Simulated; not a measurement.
`C#CC(O)Cl` + CH₃OH → `COC(O)Cl` + `C#C` at 600 K and 1 bar (substitution at a C–C bond).

Isolated molecules relaxed with PBE0-D4/def2-TZVP; ΔE leaves out vibrations. CCSD(T)/CBS adds triple-zeta CCSD(T) − MP2 to the extrapolated MP2 energy (def2 sets, frozen cores). This one scheme is used for every species. Each species was taken in one conformer, which may not be the lowest.

| species | CCSD(T)/CBS energy (Eh) | H − E (kJ/mol) | S (J/(mol·K)) |
| --- | --- | --- | --- |
| `C#CC(O)Cl` | -650.83158 | 187.1 | 386.1 |
| CH₃OH | -115.61712 | 163.6 | 277.3 |
| `COC(O)Cl` | -689.22142 | 253.3 | 404.2 |
| `C#C` | -77.22717 | 96.2 | 235.4 |

H − E and S are ideal-gas, rigid-rotor, harmonic terms from PBE0-D4/def2-TZVP, for one conformer and one mirror image of each species. 1 Eh = 2625.50 kJ/mol, R = 8.31446 J/(mol·K).

Task: By hand: ΔE, ΔH, ΔS and ΔG.

Result: ΔE = (-689.22142) + (-77.22717) − (-650.83158) − (-115.61712) = 0.00011 Eh = 0.3 kJ/mol. Δ(H − E) = 253.3 + 96.2 − 187.1 − 163.6 = -1.2, so ΔH = -0.9 kJ/mol. ΔS = 404.2 + 235.4 − 386.1 − 277.3 = -23.8 J/(mol·K). ΔG = -0.9 − 600 × (-23.8)/1000 = 13.4 kJ/mol.

Task: By hand: the equilibrium constant, and the temperature at which ΔG would vanish if ΔH and ΔS stayed fixed.

Result: log₁₀ K = −ΔG/(RT ln 10) = -1.2. ΔG = 0 at ΔH/ΔS = 38 K, though so small a ΔH makes that figure unsure.

TΔS isn't small against ΔH here. A doubt of 5 kJ/mol in ΔE shifts log₁₀ K by 0.4 here. Other conformers and mirror images would add mixing entropy, several J/(mol·K) or more a flexible species. These are equilibria of isolated gas molecules and say nothing of rates. Largest T1 diagnostic: 0.013 (customary marks: 0.02 for closed shells, 0.045 for open ones).

Wall-clock times of runs on species here (4 to 10 atoms): PBE0-D4/def2-TZVP relaxation (4 runs), 2.4 to 52 s each; PBE0-D4/def2-TZVP vibrational analysis (4 runs), 6 s to 2.2 min each. They ran on 2 to 4 threads of Arm Neoverse V2 (where recorded). Some hosts were shared, and the program was a development build.
